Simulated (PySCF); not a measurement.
# C2H3O (acetyl radical): levels of theory compared

Wanted: a comparison of 5 runs (UHF/STO-3G, UHF/3-21G, UB3LYP/6-31G*, UB2PLYP/def2-TZVP, USCS-MP2/def2-TZVP) of C2H3O (acetyl radical). 

The calculation is run with PySCF 2.14.0.

1 further run of the same task is left out (set aside as unsound or not needed). Runs told in other sessions of the task aren't counted.

## 1. The system as given

C2H3O: 6 atoms, total charge 0, spin state doublet. As SMILES, `C[C]=O`. The shape is that of a PBE0-D4/def2-TZVP optimisation.

Bond lengths: C1–C2 1.497 Å, C2–O3 1.175 Å, C1–H4 1.091 Å, C1–H5 1.094 Å, C1–H6 1.092 Å. Angles: C1–C2–O3 129.3°, C2–C1–H4 108.7°, C2–C1–H5 111.4°, C2–C1–H6 108.4°, H4–C1–H5 110.6°, H4–C1–H6 107.1°, H5–C1–H6 110.5°.

## 2. A single-point energy at UHF/STO-3G (run 1)

input.xyz reads:

```xyz
6

C     -0.150600     0.360900    -0.246200
C     -0.095300    -0.937800     0.496900
O      0.811800    -1.439800     1.050900
H     -0.929700     0.983800     0.196900
H      0.814100     0.875700    -0.222400
H     -0.450200     0.157100    -1.276100
```

run.py reads:

```python
# C[C]=O
from pyscf import gto, scf

molecule = gto.M(
    atom='input.xyz',
    max_memory=1860,
    verbose=3,
    basis='sto-3g',
    spin=1,
)

myscf = scf.UHF(molecule)
myscf.conv_tol = 1e-10
myscf.kernel()
if not myscf.converged:
    myscf = myscf.newton().run(myscf.mo_coeff, myscf.mo_occ)

e_final = myscf.e_tot
print(f'total energy: {e_final:.8f} hartree')
```

The run is started by

```
$ OMP_NUM_THREADS=1 python run.py
```

The program printed:

```text
converged SCF energy = -150.325165302073  <S^2> = 0.84805032  2S+1 = 2.0957579
total energy: -150.32516530 hartree
```

Run time: 0.54 s. Hardware: 1 thread of Arm Neoverse V2, shared host; peak memory 0.099 GiB.

## 3. A single-point energy at UHF/3-21G (run 2)

calc.py reads:

```python
from pyscf import gto, scf

mol = gto.M(
    atom='''
C       -0.150600       0.360900      -0.246200
C       -0.095300      -0.937800       0.496900
O        0.811800      -1.439800       1.050900
H       -0.929700       0.983800       0.196900
H        0.814100       0.875700      -0.222400
H       -0.450200       0.157100      -1.276100
''',
    max_memory=1860,
    basis='3-21g',
    spin=1,
    verbose=4,
    charge=0,
)

mf = scf.UHF(mol)
mf.conv_tol = 1e-10
mf.kernel()
if not mf.converged:
    mf = mf.newton().run(mf.mo_coeff, mf.mo_occ)

energy = mf.e_tot
print('Final energy', energy)
```

The run is started by

```
$ OMP_NUM_THREADS=1 python calc.py
```

The program printed:

```text
PySCF version 2.14.0

[... 106 lines left out ...]
converged SCF energy = -151.437616526715  <S^2> = 0.76699243  2S+1 = 2.0169208
Final energy -151.4376165267148
```

Wall time 0.56 s (1 thread of Arm Neoverse V2, shared host); peak memory 0.1 GiB.

Runs 3 to 4 aren't shown in full; the table further down has their settings and results.

## 4. A single-point energy at USCS-MP2/def2-TZVP (run 5)

run.py reads:

```python
from pyscf import gto, scf, mp

molecule = gto.M(
    atom='''
C     -0.284593     0.682002    -0.465251
C     -0.180091    -1.772185     0.939005
O      1.534080    -2.720828     1.985913
H     -1.756878     1.859113     0.372087
H      1.538426     1.654833    -0.420275
H     -0.850755     0.296876    -2.411480
''',
    verbose=4,
    basis='def2-tzvp',
    unit='bohr',
    spin=1,
    max_memory=1860,
)

calc0 = scf.UHF(molecule)
calc0.conv_tol = 1e-10
calc0.kernel()
if not calc0.converged:
    calc0 = calc0.newton().run(calc0.mo_coeff, calc0.mo_occ)

pt = mp.MP2(calc0, frozen=3).run()
e_tot = calc0.e_tot + 1.2 * pt.e_corr_os + pt.e_corr_ss / 3
print('E = %.10f Eh' % e_tot)
```

The run is started by

```
$ OMP_NUM_THREADS=1 python run.py
```

The program printed:

```text
PySCF version 2.14.0

[... 110 lines left out ...]
converged SCF energy = -152.361769639875  <S^2> = 0.76307144  2S+1 = 2.013029
[... 1 line left out ...]
******** <class 'pyscf.mp.ump2.UMP2'> ********
nocc = (np.int64(9), np.int64(8)), nmo = (108, 108)
frozen orbitals 3
E(UMP2) = -152.888876825505  E_corr = -0.527107185629711
E(SCS-UMP2) = -152.881270641233  E_corr = -0.519501001357473
E_corr(same-spin) = -0.130416486228669
E_corr(oppo-spin) = -0.396690699401042
E = -152.8812706412 Eh
```

It took 6 s on 1 thread of Arm Neoverse V2, shared host; peak memory 0.31 GiB.

## 5. The series

| run | level | integration grid | frozen core orbitals | energy (Eh) | dipole moment (D) of the reference | HOMO energy (eV) | LUMO energy (eV) | wall time |
| --- | --- | --- | --- | --- | --- | --- | --- | --- |
| 1 | UHF/STO-3G | – | – | -150.325165 | 1.70 | -7.20 | 7.88 | 0.54 s |
| 2 | UHF/3-21G | – | – | -151.437617 | 2.90 | -9.49 | 3.86 | 0.56 s |
| 3 | UB3LYP/6-31G* (spherical functions) | 5 | – | -153.176226 | 2.40 | -5.06 | -1.26 | 11 s |
| 4 | UB2PLYP/def2-TZVP | 5 | 3 | -153.121960 | 2.73 | -7.27 | 0.01 | 36 s |
| 5 | USCS-MP2/def2-TZVP | – | 3 | -152.881271 | 2.97 | -9.87 | 2.58 | 6 s |

## 6. Results

| quantity | value |
| --- | --- |
| run 5: total energy | -152.88127 Eh |
| run 5: dipole moment (Hartree–Fock density) | 2.97 D |
| run 5: HOMO energy (Hartree–Fock orbitals) (highest over α and β) | -9.87 eV |
| run 5: LUMO energy (Hartree–Fock orbitals) (lowest over α and β) | 2.58 eV |
| run 5: correlation energy (3 core orbitals frozen) | -519.5 mEh |
| run 5: ⟨S²⟩ of the reference determinant | 0.763 |

In words: Over runs 1, 2, 3, 4 the dipole moment (its size) runs from 1.70 D (UHF/STO-3G) to 2.90 D (UHF/3-21G). Totals of different functionals can't be ranked against each other. In run 1 the basis is minimal, so the values are rough. All runs together took 54 s, the longest 36 s.
